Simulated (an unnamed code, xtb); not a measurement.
# Relative energy of two isomers of C2HF2O−

We compare X, `[O-]C=C(F)F`, a singlet, with Y, `[O-]/C(F)=C/F`, a singlet. Both are isolated ions in the gas phase, relaxed with r2SCAN-D4/def2-SVPD.

X (Å):

| atom | x (Å) | y (Å) | z (Å) |
| --- | --- | --- | --- |
| C | -0.8170 | -2.1535 | 0.0422 |
| C | -2.1722 | -1.9278 | 0.1618 |
| F | -3.0737 | -2.8984 | 0.5170 |
| F | -2.6619 | -0.7175 | 0.6314 |
| O | -0.1946 | -3.2491 | -0.1131 |
| H | -0.2714 | -1.1672 | -0.0257 |

Y (Å):

```xyz
6

C    -1.6114   -2.0740   -0.4906
C    -1.4356   -2.2253    0.8581
F    -1.9632   -0.7130   -0.8293
F    -1.5901   -1.1607    1.7517
O    -1.5278   -2.8588   -1.4395
H    -1.1677   -3.1621    1.3419
```

Runs give these differences E(Y) − E(X): GFN2-xTB −14.2 kcal/mol; HF/STO-3G −11.4 kcal/mol (at GFN2-xTB geometries); r2SCAN-D4/def2-SVPD//GFN2-xTB −19.7 kcal/mol.

Task: Estimate E(Y) − E(X) at the level CCSD(T)/def2-SVPD + ΔMP2/def2-TZVPPD.

Result: Calculated at CCSD(T)/def2-SVPD + ΔMP2/def2-TZVPPD: E(Y) − E(X) = −18.6 kcal/mol, so structure Y lies lower.

How the difference moves with the method:

```tsv
level	geometry	E(Y) − E(X) (kcal/mol)	departure from the last row (kcal/mol)	job, with rough time for the two
GFN2-xTB	GFN2-xTB	−14.2	+4.4	optimisation
HF/STO-3G	GFN2-xTB	−11.4	+7.3	single point, 0.2 s
r2SCAN-D4/def2-SVPD//GFN2-xTB	GFN2-xTB	−19.7	−1.1	single point, 3 s
r2SCAN-D4/def2-SVPD	r2SCAN-D4/def2-SVPD	−19.2	−0.6	optimisation, 36 s
HF/def2-SVPD	r2SCAN-D4/def2-SVPD	−20.5	−1.9	part of the CCSD(T) run
MP2/def2-SVPD	r2SCAN-D4/def2-SVPD	−20.3	−1.7	part of the CCSD(T) run
CCSD(T)/def2-SVPD	r2SCAN-D4/def2-SVPD	−18.7	0.0	single point
CCSD(T)/def2-SVPD + ΔMP2/def2-TZVPPD	r2SCAN-D4/def2-SVPD	−18.6		single point, 40 s
```

As drawn, both hold the same kinds of bond in the same numbers.

The levels shown agree on the order. The largest departure from CCSD(T)/def2-SVPD + ΔMP2/def2-TZVPPD is that of HF/STO-3G, 7.3 kcal/mol. The last row adds to CCSD(T) the change of the MP2 difference between the two basis sets, here 0.0 kcal/mol.

With harmonic frequencies from r2SCAN-D4/def2-SVPD (ideal gas, rigid rotor, one conformer each, 298.15 K, 1 atm): the zero-point term adds +0.1 kcal/mol; ΔH is −18.4 and ΔG −18.6 kcal/mol.

The correlated steps freeze 5 core orbitals. Mirror images aren't counted in ΔG. Run with the unnamed code, xtb 6.7.1; the last row on 2 threads of Arm Neoverse V1 on a shared host.
